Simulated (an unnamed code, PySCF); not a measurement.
Species: spiropentane, C₅H₈, net charge 0, singlet state. 
Structure (B3LYP-D3(BJ)/def2-TZVP (unnamed code) minimum search):
SMILES: C1CC12CC2
```xyz
13

C      0.0000     0.0000     0.0000
C     -0.0042     0.7545     1.2698
C     -0.0040    -0.7717     1.2594
C      0.7672     0.0086    -1.2621
C     -0.7590     0.0085    -1.2671
H     -0.9167     1.2536     1.5717
H      0.9063     1.2537     1.5777
H     -0.9164    -1.2750     1.5546
H      0.9065    -1.2748     1.5605
H      1.2695    -0.9007    -1.5682
H      1.2693     0.9221    -1.5558
H     -1.2591    -0.9009    -1.5764
H     -1.2593     0.9220    -1.5641
```

Quantity: vertical ionisation energy (to the doublet state of charge +1; each state is the SCF solution reached for its spin; the molecule has degenerate orbitals, so one determinant may break the symmetry; for the doublet the Hartree-Fock reference is unstable and T1 is 0.013), in eV. Correlated levels leave the core frozen unless marked. Open shells are spin-unrestricted. No spin-orbit coupling. Non-relativistic. 

```csv
level,program,vertical ionisation energy (eV)
B3LYP/def2-TZVPD,unnamed code,9.76
CAM-B3LYP/def2-TZVPD,unnamed code,9.95
wB97X-V/def2-TZVPD,unnamed code,9.99
B2PLYP/def2-TZVPD,unnamed code,9.79
RI-MP2/aug-cc-pVTZ,unnamed code,10.14
CCSD(T)/aug-cc-pVDZ,unnamed code,9.89
```

For comparison, minus the highest occupied orbital energy (PySCF): 6.51 eV at PBE/def2-TZVPD, 10.54 eV at HF/def2-TZVPD, 6.99 eV at TPSSh/def2-TZVPD.
